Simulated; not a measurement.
The same path of CH4BCl + H2 (9 atoms, charge 0, multiplicity 1) was run twice with different band settings. Lost on the way: B1–Cl2, H8–H9. Made: B1–H8, Cl2–H9.

Theory: RKS PBE0-D4/def2-SVP.

Relaxed end points:

```xyz
9
Properties=species:S:1:pos:R:3
B -0.208 0.539 0.200
Cl -0.271 0.526 1.956
H 0.861 0.824 -0.283
C -1.456 0.215 -0.665
H -2.351 -0.075 -0.099
H -1.692 1.099 -1.285
H -1.205 -0.581 -1.388
H 0.528 -2.819 0.316
H 0.438 -2.399 0.944
```

```xyz
9
Properties=species:S:1:pos:R:3
B 0.002 -0.410 -0.413
Cl -0.070 -0.208 2.233
H 0.951 0.339 -0.493
C -1.434 0.075 -0.791
H -2.253 -0.549 -0.404
H -1.635 1.134 -0.571
H -1.465 -0.020 -1.897
H 0.237 -1.597 -0.297
H 0.310 -1.434 2.329
```

Common settings: movable images 7; climbing image yes; spring 5.0 eV/Å²; optimiser quadratic models (default); force threshold 0.05 eV/Å; iteration limit 60; end points relaxed.

| run | start path |
| --- | --- |
| 1 | through a guess of the saddle point |
| 2 | straight line |

Task: What does each run give, and how far can it be trusted?

Result: Run 1: converged after 13 iterations, highest image 1.036 eV above the first end. A vibrational analysis at the climbing image gives one clearly imaginary mode, 580i cm⁻¹: a first-order saddle point.
Run 2: converged after 12 iterations, highest image 1.037 eV above the first end. Another band between the same ends (7 images) ends at a top of the same energy, where a vibrational analysis finds 1 clearly imaginary mode.
The orbitals stay closed-shell, which can raise the energy where a bond breaks towards radicals; this wasn't checked here.

Wall time of the runs: PBE0-D4/def2-SVP relaxation (2 runs, 9 atoms), 41 to 53 s each; PBE0-D4/def2-SVP vibrational analysis, 88 s; PBE0-D4/def2-SVP path search (2 runs, 9 atoms), 3.6 to 3.9 min each. They ran on one thread of Arm Neoverse V1. Launch command: `dft run input.yaml --threads 1 --pin off --max-ram 2048MiB --backend cpu --events-out ev --progress --plain --runs-dir out`. This isn't a like-for-like benchmark. The hosts were shared, and the program was a development build.
